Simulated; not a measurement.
`CCCS` + NH₃ → `NCCS` + CH₄  (substitution at a C–C bond)

Isolated molecules relaxed with PBE0-D4/def2-TZVP; ΔE leaves out vibrations. CBS: MP2 limit from def2 TZ/QZ plus the TZ coupled-cluster correction, frozen cores. This one scheme is used for every species. Functionals use def2-TZVPP. B3LYP here is the variant with VWN-RPA as its local correlation; programs differ in this. One conformer a species, not always the lowest.

```
             level  ΔE (kJ/mol)  difference from CCSD(T)/CBS
            PBE-D4         19.2                         -5.2
         r2SCAN-D4         19.9                         -4.5
           PBE0-D4         20.7                         -3.7
          B3LYP-D4         18.9                         -5.5
           ωB97X-V         19.8                         -4.6
           ωB97M-V         21.0                         -3.4
            B2PLYP         20.1                         -4.3
               PBE         18.4                         -6.0
            r2SCAN         19.6                         -4.8
              PBE0         19.9                         -4.5
             B3LYP         17.7                         -6.7
     HF/def2-TZVPP         18.4                         -6.0
    MP2/def2-TZVPP         24.7                          0.3
SCS-MP2/def2-TZVPP         22.9                         -1.5
   CCSD/def2-TZVPP         22.9                         -1.5
CCSD(T)/def2-TZVPP         22.9                         -1.5
     HF/def2-QZVPP         18.9                         -5.5
    MP2/def2-QZVPP         25.7                          1.3
SCS-MP2/def2-QZVPP         24.0                         -0.4
      HF/CBS(def2)         18.9                         -5.5
     MP2/CBS(def2)         26.2                          1.8
    CCSD/CBS(def2)         24.5                          0.1
       CCSD(T)/CBS         24.4                            0
```

Largest T1 diagnostic among the species: 0.009.

In def2-TZVPP, CCSD(T) changes the Hartree–Fock value by +4.5 kJ/mol (the triples alone add −0.1 kJ/mol) and MP2 changes it by +6.3 kJ/mol.

CCSD(T)/CBS has its own doubt, a few kJ/mol and more with outer-core shells, so smaller differences from it don't rank the levels.

Wall-clock times of runs on species here (4 to 12 atoms): B97M-V/def2-TZVPP single point (3 runs), 1 to 9 s each on 2 threads; PBE-D4/def2-TZVPP single point (4 runs), 0.3 to 3.1 s each on 2 to 4 threads; r2SCAN-D4/def2-TZVPP single point (4 runs), 0.6 to 5.5 s each on 2 to 4 threads; CCSD(T)/def2-QZVPP single point (2 runs), 4.8 to 10 s each on 2 threads; PBE0-D4/def2-TZVP relaxation (4 runs), 0.85 to 25 s each on 2 to 4 threads; CCSD(T)/def2-TZVPP single point (4 runs), 0.55 s to 4.6 min each on 2 to 4 threads. They ran on various AMD EPYC and Intel Xeon processors (where recorded). Some hosts were shared, so the times are rough. The program was a development build.
